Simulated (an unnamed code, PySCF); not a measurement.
Pulling on the O1–O2 bond in H2O2 (SMILES OO) (multiplicity 1 held, fragments rigid). Energies count from the point at 1.450 Å.
Geometry at that point (charge 0, multiplicity 1):
```csv
atom,x (Å),y (Å),z (Å)
O,-0.6156,-0.0579,0.3832
O,0.6156,-0.0543,-0.3836
H,-1.1925,0.4490,-0.2061
H,1.1921,0.4484,0.2096
```

U- levels take the lowest unrestricted solution at each point, which mixes spins at long bonds. Active spaces are followed from a long bond inwards. Left out are points that failed, MP2 points that dive below the minimum, coupled-cluster points behind a jump of the amplitudes or a sharp parting from full CI or MRCI, small-basis points behind a change of solution, and semi-empirical points at long bonds. Levels need not reach the same state.

Correlated levels freeze the cores. Rows in 6-31G* carry no dispersion term and start afresh at each structure (6-31G* with six Cartesian d functions). MP2/6-31G* freezes PySCF's default core.

Programs: unnamed code (Gaussian orbitals); PySCF for 6-31G* rows. Each number belongs to the level named beside it.

Energies in kcal/mol.

```
R (Å)  U-HF/6-31G*  R-MP2/6-31G*  U-MP2/cc-pVTZ  U-CCSD(T)/cc-pVTZ  FIC-MRCISD+Q on CASSCF(6,4)/cc-pVTZ
-----  -----------  ------------  -------------  -----------------  -----------------------------------
1.160         46.0          59.9           53.3               54.3                                 53.9
1.305          4.5          11.4            9.4               10.0                                  9.8
1.450          0.0           0.0            0.0                0.0                                  0.0
1.595          7.3           5.0           28.0                6.0                                  4.9
1.741          6.1          16.5           46.7               18.2                                 14.7
1.958          1.5          35.5           54.4               36.9                                 29.0
2.176         -1.3          50.9           56.3               46.0                                 38.4
2.538         -2.6          63.4           57.4               49.6                                 45.7
2.901         -2.5          59.0           58.1               50.6                                 48.2
3.336         -2.2          36.5           58.6               51.2                                 49.2
3.916         -1.8      left out           59.0               51.6                                 49.7
4.641     left out      left out           59.3               51.9                                 50.0
```

Doubts at one or more of the structures used: a spin-contaminated determinant (U-HF/6-31G*, U-MP2/cc-pVTZ, U-CCSD(T)/cc-pVTZ); a restricted determinant that unrestricted orbitals would lower (R-MP2/6-31G*); T1 above 0.05 (U-CCSD(T)/cc-pVTZ); the program's own flag: other amplitudes (U-CCSD(T)/cc-pVTZ); active orbitals that take no part (FIC-MRCISD+Q on CASSCF(6,4)/cc-pVTZ).

The unnamed code is an electronic-structure program.
